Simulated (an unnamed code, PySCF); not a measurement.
Species: CN, charge 0, multiplicity 2. 
Geometry from a B3LYP-D3(BJ)/def2-TZVP (unnamed code) optimisation:
```xyz
2

C      0.0000     0.0000    -0.6258
N      0.0000     0.0000     0.5364
```
Charge 0, spin multiplicity 2.

Total electronic energies in hartree. Cores are frozen in the correlated levels unless marked. UHF or UKS for open shells. No spin-orbit coupling. Non-relativistic unless marked X2C. CBS(X,Y): correlation extrapolated as X^-3; Hartree-Fock from the larger set (for Q and 5 zeta extrapolated as (X+1)exp(-9√X)). The bracket is a focal-point correction in the basis named.

The UHF reference is spin-contaminated (<S^2> 0.37 over the pure value in the largest basis). The T1 diagnostic of CCSD in the largest basis is 0.086, which is high, so the coupled-cluster rows are less sure than usual.

```json
[
 {"level": "HF/6-31G*", "program": "unnamed code", "energy (Eh)": "-92.20483"},
 {"level": "HF/cc-pVTZ", "program": "unnamed code", "energy (Eh)": "-92.23520"},
 {"level": "HF/def2-QZVPP", "program": "unnamed code", "energy (Eh)": "-92.24261"},
 {"level": "RI-HF/aug-cc-pVQZ", "program": "unnamed code", "energy (Eh)": "-92.24177"},
 {"level": "M06-L/def2-TZVPD", "program": "PySCF", "energy (Eh)": "-92.74244"},
 {"level": "r2SCAN-D4/def2-TZVPD", "program": "unnamed code + dftd4", "energy (Eh)": "-92.69793"},
 {"level": "B3LYP/def2-TZVPD", "program": "unnamed code", "energy (Eh)": "-92.74923"},
 {"level": "PBE0/STO-3G", "program": "unnamed code", "energy (Eh)": "-91.40612"},
 {"level": "PBE0/def2-SVP", "program": "unnamed code", "energy (Eh)": "-92.52568"},
 {"level": "TPSSh-D3(BJ)/def2-TZVPD", "program": "PySCF + dftd3", "energy (Eh)": "-92.75384"},
 {"level": "r2SCAN0/def2-TZVPD", "program": "unnamed code", "energy (Eh)": "-92.67781"},
 {"level": "PW6B95/def2-TZVPD", "program": "PySCF", "energy (Eh)": "-92.86168"},
 {"level": "M06-2X/def2-TZVPD", "program": "PySCF", "energy (Eh)": "-92.71167"},
 {"level": "LC-wPBE-D4/def2-TZVPD", "program": "unnamed code + dftd4", "energy (Eh)": "-92.66959"},
 {"level": "RI-MP2/CBS(aug-cc-pVTZ,aug-cc-pVQZ)", "program": "unnamed code", "energy (Eh)": "-92.5520"},
 {"level": "CCSD/def2-SVP", "program": "unnamed code", "energy (Eh)": "-92.39014"},
 {"level": "CCSD/CBS(def2-TZVPPD,def2-QZVPPD)", "program": "unnamed code", "energy (Eh)": "-92.5819"},
 {"level": "CCSD/CBS(cc-pVQZ,cc-pV5Z)", "program": "unnamed code", "energy (Eh)": "-92.5831"},
 {"level": "CCSD(T)/6-31G", "program": "unnamed code", "energy (Eh)": "-92.35949"},
 {"level": "CCSD(T)/cc-pVQZ", "program": "unnamed code", "energy (Eh)": "-92.58980"},
 {"level": "X2C-CCSD(T)/cc-pVTZ-DK", "program": "unnamed code", "energy (Eh)": "-92.60938"},
 {"level": "RI-MP2/CBS(def2-TZVPP,def2-QZVPP)+[CCSD(T)-MP2]/def2-TZVPP", "program": "unnamed code", "energy (Eh)": "-92.6055"},
 {"level": "CCSD(T)/CBS(cc-pVQZ,cc-pV5Z)", "program": "unnamed code", "energy (Eh)": "-92.6041"}
]
```

Totals of different functionals don't rank their quality; only differences between species are comparable.
